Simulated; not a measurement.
in.yaml

```yaml
crystal:
  periodic: [false, false, false]
  atoms:
    - {symbol: Ge, position_ang: [0.083379, 0.325474, 1.221192]}
    - {symbol: Ge, position_ang: [-0.081495, 0.333847, -1.220420]}
    - {symbol: Si, position_ang: [-0.004874, -1.705260, -0.001997]}
basis:
  gaussian: {orbitals: cc-pVDZ}
magnetization: {spin_polarized: true, initial_magnetization: 2}
correlation: {method: ccsd, electrons: valence}
scf: {lower_state_search: full}
scf: {max_iter: 3}
```

```sh
$ dft run in.yaml --threads 1 --pin off --events-out ev --progress --plain --max-ram 2393MiB
```

(1) What does the program do with this input?

## Answers

(1) Refused. The settings were drawn as a stress test.
```
Error: YAML parse error: error: line 12 column 1: duplicate mapping key: scf, set DuplicateKeyPolicy in Options if acceptable
  --> <input>:12:1
   |
10 | correlation: {method: ccsd, electrons: valence}
11 | scf: {lower_state_search: full}
12 | scf: {max_iter: 3}
   | ^ duplicate mapping key: scf, set DuplicateKeyPolicy in Options if acceptable
```

Run time: the CCSD/cc-pVDZ run behind this (3 atoms in its input) lasted 0.03 s of wall time on one thread of Arm Neoverse V1. The host was shared, so the time is rough. The program was a development build.
